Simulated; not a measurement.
Born–Oppenheimer molecular dynamics of CH$_{6}$BCl (9 atoms, charge 0, multiplicity 1). It starts at the highest image of a converged band, a first-order saddle point between two minima.

The calculation used RKS B3LYP-D4/6-31G* in the program.

```json
{
 "ensemble": "NVE (velocity Verlet)",
 "time step": "0.5 fs",
 "steps asked": "200",
 "starting velocities drawn for": "300 K",
 "seed": "6474"
}
```

Frames 1 fs apart, positions in Å, forces in eV/Å.

Velocities at 60 fs (Å/ps):

```
B -0.89 -0.19 -23.23
C -0.43 16.62 27.51
H 18.03 27.06 9.92
H 15.30 28.51 10.91
H 6.74 -17.33 43.21
H -8.12 8.85 -13.92
H -1.62 -2.65 -36.31
Cl -0.43 -7.67 -4.36
H -0.45 29.14 60.83
```

```xyz
9
Properties=species:S:1:pos:R:3:forces:R:3 time_fs=60 energy_less_start_eV=-1.378 T=1824
B -0.149 -0.731 -0.597 -0.29 -2.36 0.84
C 0.034 0.533 2.954 0.79 1.81 0.14
H -0.579 1.478 2.989 0.10 -1.20 0.41
H 0.887 0.631 3.653 -0.35 0.06 -0.22
H 0.446 0.538 1.954 0.30 -0.30 -0.48
H 0.926 -0.251 -0.656 0.27 -0.14 0.18
H -1.114 -0.192 -1.042 -0.13 -0.36 0.23
Cl -0.290 -2.534 0.186 0.15 2.86 -1.22
H -0.446 -0.403 3.148 -0.84 -0.38 0.12
9
Properties=species:S:1:pos:R:3:forces:R:3 time_fs=61 energy_less_start_eV=-1.331 T=1772
B -0.150 -0.732 -0.620 -0.43 -2.36 0.86
C 0.034 0.550 2.981 0.97 1.67 0.38
H -0.560 1.499 3.001 -0.02 -1.05 0.39
H 0.900 0.660 3.663 -0.40 0.05 -0.12
H 0.454 0.520 1.994 0.29 -0.31 -0.81
H 0.919 -0.243 -0.670 0.33 -0.15 0.19
H -1.116 -0.197 -1.077 -0.06 -0.42 0.27
Cl -0.291 -2.541 0.182 0.16 2.93 -1.29
H -0.450 -0.376 3.210 -0.83 -0.36 0.13
9
Properties=species:S:1:pos:R:3:forces:R:3 time_fs=62 energy_less_start_eV=-1.316 T=1755
B -0.152 -0.735 -0.642 -0.45 -2.32 0.90
C 0.034 0.569 3.009 1.09 0.98 0.35
H -0.542 1.511 3.016 -0.25 -0.65 0.33
H 0.910 0.689 3.671 -0.36 0.03 0.04
H 0.465 0.498 2.027 0.14 -0.31 -0.80
H 0.915 -0.236 -0.681 0.29 -0.18 0.19
H -1.119 -0.205 -1.110 0.00 -0.47 0.28
Cl -0.291 -2.547 0.177 0.16 2.98 -1.34
H -0.463 -0.352 3.272 -0.63 -0.06 0.05
9
Properties=species:S:1:pos:R:3:forces:R:3 time_fs=63 energy_less_start_eV=-1.310 T=1749
B -0.153 -0.741 -0.663 -0.36 -2.27 0.95
C 0.036 0.588 3.037 1.20 -0.05 0.08
H -0.526 1.516 3.035 -0.54 -0.08 0.23
H 0.916 0.719 3.681 -0.23 0.02 0.24
H 0.477 0.473 2.052 -0.13 -0.25 -0.49
H 0.914 -0.231 -0.690 0.17 -0.24 0.19
H -1.121 -0.218 -1.139 0.02 -0.49 0.28
Cl -0.292 -2.553 0.172 0.17 3.01 -1.39
H -0.481 -0.329 3.335 -0.31 0.35 -0.08
9
Properties=species:S:1:pos:R:3:forces:R:3 time_fs=64 energy_less_start_eV=-1.294 T=1730
B -0.156 -0.748 -0.684 -0.20 -2.22 1.03
C 0.038 0.608 3.065 1.27 -1.07 -0.28
H -0.516 1.521 3.056 -0.79 0.49 0.09
H 0.921 0.749 3.692 -0.06 0.01 0.43
H 0.488 0.446 2.073 -0.45 -0.12 -0.03
H 0.915 -0.229 -0.698 0.01 -0.32 0.17
H -1.124 -0.236 -1.167 0.01 -0.47 0.25
Cl -0.292 -2.558 0.166 0.17 3.01 -1.42
H -0.502 -0.302 3.398 0.03 0.69 -0.23
9
Properties=species:S:1:pos:R:3:forces:R:3 time_fs=65 energy_less_start_eV=-1.277 T=1712
B -0.158 -0.757 -0.703 0.00 -2.18 1.12
C 0.042 0.626 3.093 1.20 -1.71 -0.57
H -0.513 1.530 3.077 -0.87 0.79 -0.06
H 0.924 0.778 3.708 0.08 0.00 0.56
H 0.495 0.418 2.093 -0.71 0.06 0.39
H 0.916 -0.229 -0.704 -0.14 -0.38 0.15
H -1.127 -0.258 -1.192 -0.03 -0.43 0.21
Cl -0.292 -2.562 0.160 0.17 3.00 -1.45
H -0.523 -0.269 3.458 0.30 0.85 -0.34
9
Properties=species:S:1:pos:R:3:forces:R:3 time_fs=66 energy_less_start_eV=-1.286 T=1723
B -0.160 -0.769 -0.722 0.17 -2.17 1.23
C 0.046 0.644 3.121 0.95 -1.73 -0.70
H -0.518 1.547 3.099 -0.68 0.70 -0.20
H 0.929 0.808 3.728 0.13 0.00 0.59
H 0.495 0.391 2.117 -0.85 0.22 0.66
H 0.915 -0.233 -0.708 -0.26 -0.42 0.12
H -1.129 -0.284 -1.214 -0.08 -0.37 0.15
Cl -0.292 -2.565 0.154 0.17 2.96 -1.47
H -0.542 -0.228 3.514 0.46 0.81 -0.38
9
Properties=species:S:1:pos:R:3:forces:R:3 time_fs=67 energy_less_start_eV=-1.326 T=1766
B -0.162 -0.782 -0.739 0.27 -2.18 1.33
C 0.051 0.659 3.148 0.58 -1.19 -0.64
H -0.529 1.570 3.118 -0.27 0.28 -0.30
H 0.934 0.838 3.755 0.07 -0.02 0.51
H 0.487 0.365 2.147 -0.86 0.34 0.73
H 0.912 -0.241 -0.712 -0.31 -0.42 0.09
H -1.133 -0.314 -1.236 -0.12 -0.30 0.09
Cl -0.292 -2.568 0.147 0.17 2.91 -1.47
H -0.555 -0.179 3.568 0.48 0.58 -0.32
9
Properties=species:S:1:pos:R:3:forces:R:3 time_fs=68 energy_less_start_eV=-1.376 T=1821
B -0.164 -0.797 -0.756 0.27 -2.20 1.40
C 0.057 0.674 3.175 0.23 -0.35 -0.41
H -0.543 1.595 3.134 0.20 -0.21 -0.36
H 0.940 0.868 3.786 -0.07 -0.05 0.33
H 0.470 0.343 2.184 -0.74 0.39 0.59
H 0.906 -0.253 -0.714 -0.29 -0.37 0.05
H -1.137 -0.346 -1.257 -0.14 -0.24 0.03
Cl -0.292 -2.569 0.140 0.17 2.83 -1.46
H -0.565 -0.124 3.618 0.38 0.21 -0.18
9
Properties=species:S:1:pos:R:3:forces:R:3 time_fs=69 energy_less_start_eV=-1.418 T=1868
B -0.166 -0.815 -0.770 0.16 -2.24 1.44
C 0.063 0.689 3.201 -0.05 0.52 -0.02
H -0.556 1.619 3.147 0.59 -0.59 -0.39
H 0.946 0.897 3.820 -0.22 -0.08 0.11
H 0.447 0.324 2.227 -0.51 0.34 0.26
H 0.898 -0.268 -0.716 -0.20 -0.29 0.02
H -1.143 -0.381 -1.277 -0.12 -0.20 0.00
Cl -0.293 -2.570 0.132 0.17 2.74 -1.44
H -0.571 -0.068 3.667 0.19 -0.20 0.02
9
Properties=species:S:1:pos:R:3:forces:R:3 time_fs=70 energy_less_start_eV=-1.452 T=1905
B -0.168 -0.834 -0.784 -0.04 -2.26 1.44
C 0.069 0.704 3.227 -0.29 1.20 0.45
H -0.562 1.637 3.156 0.83 -0.75 -0.40
H 0.949 0.925 3.856 -0.33 -0.12 -0.11
H 0.419 0.309 2.272 -0.21 0.20 -0.18
H 0.887 -0.287 -0.718 -0.07 -0.18 0.00
H -1.150 -0.418 -1.297 -0.06 -0.16 -0.01
Cl -0.293 -2.570 0.124 0.17 2.61 -1.40
H -0.575 -0.014 3.715 0.00 -0.54 0.22
9
Properties=species:S:1:pos:R:3:forces:R:3 time_fs=71 energy_less_start_eV=-1.489 T=1947
B -0.169 -0.855 -0.797 -0.28 -2.25 1.40
C 0.075 0.720 3.253 -0.52 1.51 0.89
H -0.561 1.649 3.162 0.88 -0.69 -0.39
H 0.950 0.953 3.890 -0.33 -0.14 -0.29
H 0.389 0.296 2.315 0.07 0.01 -0.57
H 0.876 -0.307 -0.720 0.09 -0.06 -0.03
H -1.158 -0.456 -1.318 0.03 -0.14 -0.01
Cl -0.292 -2.570 0.116 0.17 2.46 -1.35
H -0.579 0.035 3.766 -0.10 -0.71 0.33
```

Of the whole run (100 fs, mean temperature of the second half 2035 K): The conserved energy stayed within 0.18 meV per atom of its start (net change 0.042 meV per atom), so the integration is sound. The kinetic energy rose, since the run started high on the potential surface and went downhill. It ends in pieces (BClH2 + CH4), so much of that is their flight and rotation, not heat. A run of 0.1 ps of so small a system gives no equilibrium averages. The orbitals stay closed-shell, which can raise the energy where a bond breaks towards radicals; this wasn't checked here.

Time of the run: 6.7 min on 1 thread of Arm Neoverse V1 (shared host), peak memory 0.11 GiB.
